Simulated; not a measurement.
`F[C@H]1O[C@@H]1Cl` + HCl → `Cl[C@H]1O[C@@H]1Cl` + H–F at 400 K and 1 bar (substitution at a C–F bond).

Calculated with an electronic-structure code (gas phase, PBE0-D4/def2-TZVP geometries, no zero-point term in ΔE). CCSD(T)/CBS adds triple-zeta CCSD(T) − MP2 to the extrapolated MP2 energy (def2 sets, frozen cores). This one scheme is used for every species.

| species | CCSD(T)/CBS energy (Eh) | H − E (kJ/mol) | S (J/(mol·K)) |
| --- | --- | --- | --- |
| `F[C@H]1O[C@@H]1Cl` | -711.99375 | 130.2 | 320.1 |
| HCl | -460.38127 | 29.6 | 195.4 |
| `Cl[C@H]1O[C@@H]1Cl` | -1071.98194 | 127.1 | 327.3 |
| H–F | -100.39570 | 36.5 | 182.2 |

H − E and S are ideal-gas, rigid-rotor, harmonic terms from PBE0-D4/def2-TZVP, for one conformer and one mirror image of each species. 1 Eh = 2625.50 kJ/mol, R = 8.31446 J/(mol·K).

By hand: ΔE, ΔH, ΔS and ΔG.

ΔE = (-1071.98194) + (-100.39570) − (-711.99375) − (-460.38127) = -0.00262 Eh = -6.9 kJ/mol. Δ(H − E) = 127.1 + 36.5 − 130.2 − 29.6 = 3.8, so ΔH = -3.1 kJ/mol. ΔS = 327.3 + 182.2 − 320.1 − 195.4 = -6.0 J/(mol·K). ΔG = -3.1 − 400 × (-6.0)/1000 = -0.7 kJ/mol.

By hand: the equilibrium constant, and the temperature at which ΔG would vanish if ΔH and ΔS stayed fixed.

log₁₀ K = −ΔG/(RT ln 10) = 0.1. ΔG = 0 at ΔH/ΔS = 517 K, though so small a ΔH makes that figure unsure.

TΔS isn't small against ΔH here. The sign of ΔG lies within the doubt. A doubt of 5 kJ/mol in ΔE shifts log₁₀ K by 0.7 here. Other conformers and mirror images would add mixing entropy, several J/(mol·K) or more a flexible species. These are equilibria of isolated gas molecules and say nothing of rates. Largest T1 diagnostic: 0.012 (customary marks: 0.02 for closed shells, 0.045 for open ones).

Wall times of runs on species here (2 to 7 atoms): PBE0-D4/def2-TZVP relaxation (4 runs), 0.65 to 43 s each; PBE0-D4/def2-TZVP vibrational analysis (4 runs), 1.2 to 95 s each. They ran on 2 threads of Arm Neoverse V1 or Intel Xeon Platinum 8375C (where recorded). Some hosts were shared, so the times are rough. The program was a development build.
